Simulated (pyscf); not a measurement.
Single points on ωB97X-D3(BJ)/def2-SVP structures (PySCF, gas phase).

PBE/def2-TZVP puts the barrier of HO–Zn–Cl + H₂ → H₂O + Cl–ZnH (four-centre exchange; singlet surface; O–Zn, H–H broken, H–O, H–Zn formed) at 19.3 kcal/mol and the reaction energy at +1.4 kcal/mol, from the separated reactants. What do r²SCAN/def2-TZVP, M06-2X/def2-TZVP, ωB97M-D3(BJ)/def2-TZVP give on the same structures?

r²SCAN: ΔE‡ = 19.7 kcal/mol, ΔE = +2.6 kcal/mol; M06-2X: ΔE‡ = 20.6 kcal/mol, ΔE = +4.2 kcal/mol; ωB97M-D3(BJ): ΔE‡ = 21.7 kcal/mol, ΔE = +0.2 kcal/mol. PBE's barrier lies under all of them, by 0.4 to 2.4 kcal/mol. Its reaction energy lies among theirs. On the product side the descent ends in an adduct with a O–Zn contact (not fully relaxed), 12.9 kcal/mol under the separated species and 32.8 kcal/mol under the saddle at ωB97X-D3(BJ)/def2-TZVP. What is counted as broken (O–Zn) persists as a longer contact in the product adduct; parting that adduct is a step of its own. At the saddle there is also a short H–Zn contact that neither side keeps. This is the saddle that the search found; another between the same sides may lie lower. Elements up to Kr have no core potential and no relativistic terms here.
